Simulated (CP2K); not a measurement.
# C3H5ClF2 (SMILES CC(F)(F)CCl) at GFN2-xTB

Aim: the vertical electron affinity of C3H5ClF2 at GFN2-xTB, from 2 runs. 

The results are computed with CP2K 2026.2.

4 further runs of the same task are left out: 1 that didn't finish, 3 set aside as unsound or not needed.

**1. The system as given**

C3H5ClF2 has 11 atoms, charge 0, and is taken as a singlet. As SMILES, `CC(F)(F)CCl`. Geometry: a rough force-field guess. This is one conformer, not always the lowest.

Bond lengths: C1–C2 1.465 Å, C2–F3 1.358 Å, C2–F4 1.372 Å, C2–C5 1.529 Å, C5–Cl6 1.804 Å, C1–H7 1.082 Å, C1–H8 1.095 Å, C1–H9 1.168 Å, C5–H10 1.057 Å, C5–H11 1.114 Å. Some angles: C1–C2–F3 109.2°, C1–C2–F4 108.8°, C1–C2–C5 115.0°, F3–C2–F4 107.4°, F3–C2–C5 111.5°, F4–C2–C5 104.6°, C2–C5–Cl6 113.2°, C2–C1–H7 111.7°, C2–C1–H8 113.8°, C2–C1–H9 109.8°.

**2. Energy and gradient at GFN2-xTB**

molecule.xyz

```xyz
11

C     -1.132200    -0.278400    -0.519900
C     -0.045800    -0.376700     0.457300
F     -0.514000    -0.024200     1.682200
F      0.362400    -1.684100     0.535100
C      1.219500     0.401800     0.096600
Cl     0.941400     2.177100    -0.059000
H     -1.972100    -0.903200    -0.248000
H     -0.822300    -0.492000    -1.548000
H     -1.582400     0.798900    -0.503100
H      1.657100     0.046700    -0.797200
H      1.953900     0.277100     0.924400
```

job.inp

```
&FORCE_EVAL
  METHOD QS
  &DFT
    CHARGE 0
    MULTIPLICITY 1
    &QS
      METHOD XTB
      EPS_DEFAULT 1.0E-10
      &XTB
        GFN_TYPE TBLITE
        &TBLITE
          METHOD GFN2
        &END TBLITE
        CHECK_ATOMIC_CHARGES F
      &END XTB
    &END QS
    &POISSON
      PERIODIC NONE
      POISSON_SOLVER ANALYTIC
    &END POISSON
    &SCF
      SCF_GUESS ATOMIC
      EPS_SCF 1.0E-06
      MAX_SCF 150
      ADDED_MOS 8
      &DIAGONALIZATION
        ALGORITHM STANDARD
      &END DIAGONALIZATION
      &MIXING
        METHOD DIRECT_P_MIXING
        ALPHA 0.4
      &END MIXING
      &SMEAR ON
        METHOD FERMI_DIRAC
        ELECTRONIC_TEMPERATURE [K] 300
      &END SMEAR
    &END SCF
    &PRINT
      &MOMENTS
        PERIODIC F
        REFERENCE COM
        MAX_MOMENT 1
      &END MOMENTS
      &MO ON
        ENERGIES T
        OCCUPATION_NUMBERS T
        NDIGITS 6
        &EACH
          QS_SCF 0
        &END EACH
        ADD_LAST NUMERIC
      &END MO
      &HIRSHFELD OFF
      &END HIRSHFELD
    &END PRINT
  &END DFT
  &SUBSYS
    &CELL
      ABC [angstrom] 11.9 11.9 11.2
      PERIODIC NONE
    &END CELL
    &TOPOLOGY
      COORD_FILE_NAME molecule.xyz
      COORD_FILE_FORMAT XYZ
      &CENTER_COORDINATES
      &END CENTER_COORDINATES
    &END TOPOLOGY
  &END SUBSYS
  &PRINT
    &FORCES ON
    &END FORCES
  &END PRINT
&END FORCE_EVAL

&GLOBAL
  PROJECT job
  RUN_TYPE ENERGY_FORCE
  PRINT_LEVEL MEDIUM
&END GLOBAL
```

Command:

```
$ OMP_NUM_THREADS=1 cp2k.psmp -i job.inp > job.out 2>&1
```

Output:

```text
CP2K| version string:                                       CP2K version 2026.2
 CP2K| Input file name                                                   job.inp

 GLOBAL| Basis set file name                                           BASIS_SET
 GLOBAL| Potential file name                                           POTENTIAL
 GLOBAL| Coordinate file name                                       molecule.xyz
 GLOBAL| Method name                                                        CP2K
 GLOBAL| Project name                                                        job
 GLOBAL| Run type                                                   ENERGY_FORCE
 GLOBAL| FFT library                                                       FFTW3
 GLOBAL| Diagonalization library                                       ScaLAPACK
 GLOBAL| Global print level                                               MEDIUM
 GLOBAL| Total number of message passing processes                             1
 GLOBAL| Number of threads for this process                                    1
 GLOBAL| CPU model name                          AMD EPYC 7R43 64-Core Processor

 CELL| Volume [angstrom^3]:                                          1586.032000
 CELL| Vector a [angstrom]:      11.900     0.000     0.000   |a| =    11.900000
 CELL| Vector b [angstrom]:       0.000    11.900     0.000   |b| =    11.900000
 CELL| Vector c [angstrom]:       0.000     0.000    11.200   |c| =    11.200000
 CELL| Angle (b,c), alpha [degree]:                                    90.000000
 CELL| Angle (a,c), beta  [degree]:                                    90.000000
 CELL| Angle (a,b), gamma [degree]:                                    90.000000
 CELL| Numerically orthorhombic:                                             YES
 CELL| Periodicity                                                          NONE

 GENERATE|  Preliminary Number of Bonds generated:                             0
 GENERATE|  Achieved consistency in connectivity generation.

                  #####   #####        #     #   #     #       #
                 #     # #     #      #    ##### #     #   # #####  ####
                 #     # #           #       #   ###   #       #   #    #
                 #     #  #####     #        #   #  #  #   #   #   ######
                 #   # #       #   #         #   #   # #   #   #   #
                 #    #  #     #  #          #   #  #  # # #   #    #   #
                  #### #  #####  #           #   ###   ##  #   #     ###

                                   GFN2-xTB
                                 Version 0.0

 xTB| Parameter file                                             xTB1_parameters
 xTB| Basis expansion STO-NG                                                   6
 xTB| Basis expansion STO-NG for Hydrogen                                      4
 xTB| Repulsive pair potential accuracy                               0.1000E-09
 xTB| Repulsive enhancement factor                                      0.000000
 xTB| Halogen interaction potential                                            T
 xTB| Halogen interaction potential cutoff radius                         20.000
 xTB| Nonbonded interactions                                                   F
 xTB| vdW potential type:                                              DFTD3(BJ)
 xTB| D3 Dispersion: Parameter                                         dftd3.dat
 xTB| Huckel constants ks kp kd                        1.850     2.250     2.000
 xTB| Huckel constants ksp k2sh                                  2.080     2.850
 xTB| Mataga-Nishimoto exponent                                            2.000
 xTB| Repulsion potential exponent                                         1.500
 xTB| Coordination number scaling kcn(s) kcn(p) kc     0.006    -0.003    -0.005
 xTB| Electronegativity scaling                                           -0.007
 xTB| Halogen potential scaling kxr kx2                          1.300     0.440
 xTB| SCC mixer:                                                       AUTO
 xTB| tblite accuracy:                                                 1.000E+00
 xTB| tblite SCC mixer damping:                                            0.400
 xTB| tblite SCC mixer iterations:                                           250
 xTB| tblite SCC mixer memory:                                               250
 xTB| tblite SCC mixer solver:                                         GVD
 xTB| tblite SCC mixer omega0:                                         1.000E-02
 xTB| tblite SCC mixer min weight:                                     1.000E+00
 xTB| tblite SCC mixer max weight:                                     1.000E+05
 xTB| tblite SCC mixer weight factor:                                  1.000E-02

 ATOMIC KIND INFORMATION

  1. Atomic kind: C                                     Number of atoms:       3

     Orbital Basis Set                                                 C _STO-4G

       Number of orbital shell sets:                                           2
       Number of orbital shells:                                               2
       Number of primitive Cartesian functions:                                8
       Number of Cartesian basis functions:                                    4
       Number of spherical basis functions:                                    4
       Norm type:                                                              3

     AE Potential information for                                         Carbon
       Gaussian exponent of the core charge distribution:               3.373250
       Electronic configuration (s p d ...):                       2   2   0   0

[... 99 lines left out ...]
 PW_GRID| Volume element (a.u.^3)   8.259         Volume (a.u.^3)     10703.0746
 PW_GRID| Grid span                                                    FULLSPACE

 POISSON| Solver                                                        ANALYTIC
 POISSON| Periodicity                                                       NONE

 Extrapolation method: initial_guess

 Number of electrons:                                                         38
 Number of occupied orbitals:                                                 19
 Number of molecular orbitals:                                                34

 Number of orbital functions:                                                 34
 Number of independent orbital functions:                                     34

 SCF WAVEFUNCTION OPTIMIZATION

  Step     Update method      Time    Convergence         Total energy    Change
  ------------------------------------------------------------------------------
     1 TBLite/Diag 0.40E+00    0.0     0.65617901       -22.4234943979 -2.24E+01
     2 TBLite/Diag 0.40E+00    0.0     0.59402160       -22.9360075023 -5.13E-01
     3 TBLite/Diag 0.40E+00    0.0     0.11665409       -22.9865943919 -5.06E-02
     4 TBLite/Diag 0.40E+00    0.0     0.00871936       -22.9867454735 -1.51E-04
     5 TBLite/Diag 0.40E+00    0.0     0.00452387       -22.9867635485 -1.81E-05
     6 TBLite/Diag 0.40E+00    0.0     0.00157585       -22.9867674124 -3.86E-06
     7 TBLite/Diag 0.40E+00    0.0     0.00108124       -22.9867701302 -2.72E-06
     8 TBLite/Diag 0.40E+00    0.0     0.00143935       -22.9867707396 -6.09E-07
     9 TBLite/Diag 0.40E+00    0.0     0.00045488       -22.9867712816 -5.42E-07
    10 TBLite/Diag 0.40E+00    0.0     0.00006110       -22.9867712958 -1.42E-08
    11 TBLite/Diag 0.40E+00    0.0     0.00004207       -22.9867712976 -1.75E-09
    12 TBLite/Diag 0.40E+00    0.0     0.00005013       -22.9867712993 -1.76E-09
    13 TBLite/Diag 0.40E+00    0.0     0.00001501       -22.9867712994 -8.80E-11
    14 TBLite/Diag 0.40E+00    0.0     0.00000179       -22.9867712994 -4.21E-12
    15 TBLite/Diag 0.40E+00    0.0     0.00000040       -22.9867712994 -5.33E-13

  *** SCF run converged in    15 steps ***

  Core Hamiltonian energy:                                    -23.14374328834975
  Repulsive potential energy:                                   0.13396395705789
  Electrostatic energy:                                         0.02914642420530
  Self-consistent dispersion energy:                           -0.00614356508505
  Non-self consistent dispersion energy:                        0.00000517275548
  Correction for halogen bonding:                               0.00000000000000
  Electronic entropic energy:                                  -0.00000000000000
  Fermi energy:                                                -0.22595448502344

  Total energy:                                               -22.98677129941613
  Total energy (extrapolated to T->0):                        -22.98677129941613

 MULLIKEN POPULATION ANALYSIS

  # Atom   Element   Kind        Atomic population                    Net charge
       1     C          1                 4.128597                     -0.128597
       2     C          1                 3.660379                      0.339621
       5     C          1                 3.998708                      0.001292
[... 7 lines of this table left out ...]
      11     H          4                 0.908775                      0.091225
 # Total charge                          38.000000                     -0.000000

 TB_DIPOLE| Dipole type                                             non-periodic
 TB_DIPOLE| Ref. Point [Bohr]      11.75975926      11.46140713      11.08687443
 TB_DIPOLE| Moment [a.u.]          -0.01575960      -0.14676675      -0.80388773
 TB_DIPOLE| Moment [Debye]         -0.04005691      -0.37304383      -2.04327862
 TB_DIPOLE| Derivative [a.u.]       0.00000000       0.00000000       0.00000000

 MO| EIGENVALUES AND OCCUPATION NUMBERS
 MO|
 MO|  Index      Eigenvalue [a.u.]        Eigenvalue [eV]             Occupation
 MO|      1              -1.069079             -29.091118               2.000000
 MO|      2              -0.850639             -23.147055               2.000000
 MO|      3              -0.842096             -22.914608               2.000000
[... 30 lines of this table left out ...]
 MO|     34               0.247846               6.744236               0.000000
 MO| Sum:                                                              38.000000
 MO| E(Fermi):           -0.225954 a.u.         -6.148534 eV
 MO| Band gap:            0.239893 a.u.          6.527823 eV

 ENERGY| Total FORCE_EVAL ( QS ) energy [hartree]            -22.986771299416130

 FORCES| Atomic forces [hartree/bohr]
 FORCES|   Atom     x               y               z               |f|
 FORCES|      1 -4.18045106E-02  4.34523244E-02 -2.62593681E-02   6.57668307E-02
 FORCES|      2  1.60558194E-02  1.54479119E-03  1.23079219E-03   1.61768527E-02
 FORCES|      3  5.79689692E-03 -3.97419441E-03  3.17613404E-03   7.71272083E-03
[... 8 lines of this table left out ...]
 FORCES| Sum    -1.00613962E-16 -5.11743425E-17 -1.82145965E-17
 FORCES| Total atomic force                                       1.14340518E-16

 MEMORY| Estimated peak process memory [MiB]                                 189

 -------------------------------------------------------------------------------
 ----                             MULTIGRID INFO                            ----
 -------------------------------------------------------------------------------
 total grid count     :           930              cutoff [a.u.]            1.00

 -------------------------------------------------------------------------------
 -                                                                             -
 -                                T I M I N G                                  -
 -                                                                             -
 -------------------------------------------------------------------------------
 SUBROUTINE                       CALLS  ASD         SELF TIME        TOTAL TIME
                                MAXIMUM       AVERAGE  MAXIMUM  AVERAGE  MAXIMUM
 CP2K                                 1  1.0    0.005    0.005    0.065    0.065
 qs_forces                            1  2.0    0.000    0.000    0.052    0.052
 qs_energies                          1  3.0    0.000    0.000    0.047    0.047
 scf_env_do_scf                       1  4.0    0.000    0.000    0.040    0.040
 scf_env_do_scf_inner_loop           15  5.0    0.004    0.004    0.040    0.040
 qs_scf_new_mos                      15  6.0    0.000    0.000    0.028    0.028
 cp_dbcsr_plus_fm_fm_t               17  7.9    0.000    0.000    0.016    0.016
 calculate_dm_sparse                 16  7.0    0.000    0.000    0.015    0.015
 dbcsr_multiply_generic              17  8.9    0.001    0.001    0.012    0.012
 rebuild_ks_matrix                   16  6.8    0.000    0.000    0.008    0.008
 build_tblite_ks_matrix              16  7.8    0.007    0.007    0.008    0.008
 copy_dbcsr_to_fm                    31  7.4    0.000    0.000    0.007    0.007
 make_m2s                            34  9.9    0.000    0.000    0.007    0.007
 qs_ks_update_qs_env                 15  6.0    0.000    0.000    0.006    0.006
 dbcsr_complete_redistribute         65  9.2    0.003    0.003    0.006    0.006
 -------------------------------------------------------------------------------

 -------------------------------------------------------------------------------
```

Wall time 1.1 s (1 thread of AMD EPYC 7R43 (Zen 3), shared host); peak memory 0.18 GiB.

(Part 1 of 2 ends here.)
